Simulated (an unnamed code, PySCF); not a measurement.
Cubic BN: smallest direct gap on the k points sampled by level of theory

No measured value is used here.

```
level (code)             value (eV)  cell (Å³/atom)
----------------------  -----------  --------------
LDA (unnamed code)                   8.69            5.91
PBE (unnamed code)                   8.83            5.91
RPBE (unnamed code)                  8.89            5.91
PBE-D3(BJ) (unnamed code)            8.86            5.86
PBEsol-D3(BJ) (unnamed code)         8.85            5.80
r²SCAN+rVV10 (unnamed code)          9.59            5.86
r²SCAN0 (unnamed code)              11.78            5.91
Hartree–Fock (unnamed code)         19.40            5.91
QSGW@PBE (PySCF)        12.03 ± 0.2            5.91
```

At these levels the smallest gap is indirect and lower: LDA 4.36, PBE 4.47, RPBE 4.50, PBE-D3(BJ) 4.48, PBEsol-D3(BJ) 4.31, r²SCAN+rVV10 4.96, r²SCAN0 6.88, Hartree–Fock 13.72, QSGW@PBE 7.00 eV. Computed values are for a static lattice.  A ± on a computed value is a rough bar: the spread of its extrapolation, a floor set from checks against published values, or a statistical error. Values are at the measured cell; PBE-D3(BJ) at the level's own equilibrium cell; PBEsol-D3(BJ) at the level's own relaxed cell; r²SCAN+rVV10 at the level's own equilibrium cell. Cutoffs and k meshes differ between the levels. The unnamed code's density-functional and Hartree–Fock values are scalar-relativistic unless marked +SOC, with PAW data made under PBE.

The unnamed code is a first-principles code.
